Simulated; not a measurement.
Species: Fe, charge 1, sextet.

Quantity: second ionisation energy (Fe++ (quintet) against Fe+ (sextet)), in eV. UHF or UKS for unpaired electrons; spin-orbit terms are left out. The -DK rows use spin-free X2C, correlate 3s3p of the metal (1s2s2p frozen) and give its partners the cc-pVXZ-DK valence sets. CBS(X,Y): correlation extrapolated as X^-3, Hartree-Fock from the larger set. A bracket is a step between two methods taken in the basis named. The functionals are non-relativistic, so their misses hold any scalar relativity. Open-shell metal atoms are single determinants, not pure terms.

Measured: 16.20 eV (NIST values in pymatgen's periodic table), between the lowest fine-structure levels.

| level | program | second ionisation energy (eV) | error against that value |
|---|---|---|---|
| PBE/def2-TZVPD | unnamed code | 16.60 | 0.40 |
| PBE0/def2-TZVPD | unnamed code | 16.28 | 0.08 |
| r2SCANh/def2-TZVPD | unnamed code | 16.37 | 0.17 |
| wB97M-V/def2-TZVPD | unnamed code | 15.90 | -0.30 |
| CCSDT(Q)/cc-pwCVTZ-DK | unnamed code | 16.14 | -0.06 |
| CCSD(T)/CBS(cc-pwCVTZ-DK,cc-pwCVQZ-DK) + [CCSDT(Q) - CCSD(T)]/cc-pwCVTZ-DK | unnamed code | 16.23 | 0.03 |

The program is a quantum-chemistry and plane-wave code.
